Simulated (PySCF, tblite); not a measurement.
# chloromethane and thioformaldehyde

A gas-phase complex of chloromethane and thioformaldehyde; neutral, singlet. The structure comes from a short search (6 tight-binding starts) and was relaxed by PBE0-D3(BJ)/def2-SVPD; another way of binding may lie lower. Frequencies by PBE0-D3(BJ)/def2-SVPD show no clear imaginary mode.

Parts: 1 = chloromethane (CCl), atoms 1–5; 2 = thioformaldehyde (C=S), atoms 6–9.

```csv
atom,part,x (Å),y (Å),z (Å)
C1,1,0.112,-0.270,0.088
Cl2,1,1.811,-0.810,-0.031
H3,1,-0.471,-0.804,-0.669
H4,1,-0.257,-0.501,1.095
H5,1,0.083,0.810,-0.095
C6,2,1.086,-1.927,3.431
S7,2,-0.419,-1.421,3.710
H8,2,1.583,-1.776,2.463
H9,2,1.671,-2.444,4.204
```

```
 contact  kind (by geometry)  distance (Å)  angle (°)
H8···Cl2   C–H hydrogen bond         2.684        155
 H4···S7   C–H hydrogen bond         2.777        162
```

Interaction energies are complex less parts, with the parts frozen as they stand in it; counterpoise-corrected, in kcal/mol (PySCF).

**Question.** How strongly do the parts interact, level by level?

**Answer.** 
```csv
level,interaction,superposition error removed
wB97M-D3(BJ)/def2-TZVPD,-2.76,-0.10
PBE0-D3(BJ)/def2-TZVPD,-3.15,-0.07
```

**Question.** What holds them together? Decompose the wB97M-D3(BJ)/def2-TZVPD energy: frozen parts, their antisymmetrised product, then relaxation.

**Answer.** electrostatic -4.3, Pauli repulsion +4.6, orbital relaxation -1.6, dispersion correction -1.6 kcal/mol, which sum to the value before the counterpoise correction; the Pauli term holds the exchange-correlation of the frozen density too. Of the attraction, 57 % is electrostatic, 22 % is orbital relaxation, 21 % is dispersion correction.

The parts were also relaxed and run alone, at the levels used for the complex: shieldings by PBE0/pcSseg-2.

**Question.** How do these values change when the complex forms?

**Answer.** 
| property | alone | in the complex | change |
| --- | --- | --- | --- |
| C6–H8 bond (Å) | 1.099 | 1.099 | 0.000 |
| shielding of H8 (ppm) | 19.42 | 18.92 | -0.50 |
| shielding of Cl2 (ppm) | 932.5 | 925.3 | -7.2 |
| shielding of H4 (ppm) | 28.27 | 26.91 | -1.36 |
| shielding of S7 (ppm) | -839.4 | -774.1 | +65.3 |

**Question.** What are the binding energy from relaxed parts (wB97M-D3(BJ)/def2-TZVPD), and ΔH and ΔG of association at 298.15 K and 1 atm?

**Answer.** -2.71 kcal/mol, -1.73 with zero-point energy; ΔH -1.4 and ΔG +5.9 kcal/mol, from harmonic vibrations by PBE0-D3(BJ)/def2-SVPD with low modes damped.

Time and hardware: on one thread of Arm Neoverse V2, PBE0/pcSseg-2 NMR shielding in PySCF, 26 s. The hosts were shared with other jobs, which can slow a run.
